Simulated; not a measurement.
in.yaml

```yaml
crystal:
  periodic: [false, false, false]
  atoms:
    - {symbol: Ge, position_ang: [0.000000, 0.000000, 2.903094]}
    - {symbol: Mg, position_ang: [0.000000, 0.000000, -0.602906]}
    - {symbol: H, position_ang: [0.000000, 0.000000, -2.300188]}
basis:
  gaussian: {orbitals: STO-3G, point_charges: [{charge: 0.50, position_ang: [3.108, 0.648, -0.060]}]}
magnetization: {spin_polarized: true, initial_magnetization: 3}
hamiltonian: {xc: {name: PBE0}}
correlation: {method: ccsdt, electrons: valence}
```

```sh
$ dft run in.yaml --threads 1 --pin off --events-out ev --progress --plain --max-ram 2393MiB
```

Log:

```
349 factors; integrals over basis functions are off by at most 4.2e-8 eV
mean field evaluation 1: about -61239.2515 eV, gradient 1.4e1 eV
mean field evaluation 2: about -61239.2730 eV, gradient 1.4e1 eV
mean field evaluation 4: about -61241.2788 eV, gradient 8.8e0 eV
mean field evaluation 8: about -61241.2786 eV, gradient 8.8e0 eV
mean field evaluation 16: about -61242.1011 eV, gradient 2.5e-1 eV
mean field evaluation 32: about -61242.1098 eV, gradient 3.6e-3 eV
mean field evaluation 64: about -61242.1099 eV, gradient 2.6e-3 eV
mean field evaluation 96: about -61242.0894 eV, gradient 2.3e-1 eV
mean field evaluation 128: about -61242.1045 eV, gradient 1.3e-1 eV
mean field -61242.11005500 eV, -2250.6060331281 hartree, gradient 1.3e-10 eV, S^2 3.774948; 6 other end points of the search recorded, 0 dependent functions left out
10 core orbitals not correlated: weight in the atoms' cores, before any rotation towards them, 1.000 or more for the frozen orbitals, at most 0.000 for the correlated occupied ones
reference -61202.70263656 eV, -2249.1578372116 hartree; 14, 11 occupied and 4, 7 virtual orbitals, 349 factors
second order -1.32323961 eV of doubles, -0.64421982 eV of singles
cycle   1  -2.17202885 eV  change   -4.0e-1 eV  update   1.2e-1
...
cycle  25  -3.06254127 eV  change    9.5e-6 eV  update   1.7e-5
cycle  26  -3.06253615 eV  change    5.1e-6 eV  update   1.3e-5
cycle  27  -3.06253343 eV  change    2.7e-6 eV  update   1.1e-5
cycle  28  -3.06253206 eV  change    1.4e-6 eV  update   7.8e-6
cycle  29  -3.06253223 eV  change   -1.8e-7 eV  update   5.2e-6
cycle  30  -3.06253273 eV  change   -5.0e-7 eV  update   4.4e-6
cycle  31  -3.06253283 eV  change   -9.4e-8 eV  update   3.7e-6
cycle  32  -3.06253293 eV  change   -9.8e-8 eV  update   2.9e-6
cycle  33  -3.06253289 eV  change    3.9e-8 eV  update   2.2e-6
cycle  34  -3.06253274 eV  change    1.5e-7 eV  update   1.9e-6
WARN: these amplitudes may be one of several solutions (largest doubles amplitude 0.12, level shift 2.25 eV)
Total energy: -61205.76516929 eV, -2249.2703832138 hartree
```

The T1 diagnostic is 0.080.

Ran on 1 thread of AMD EPYC 9B14, shared host: 16 s wall, 0.24 GiB peak host memory.
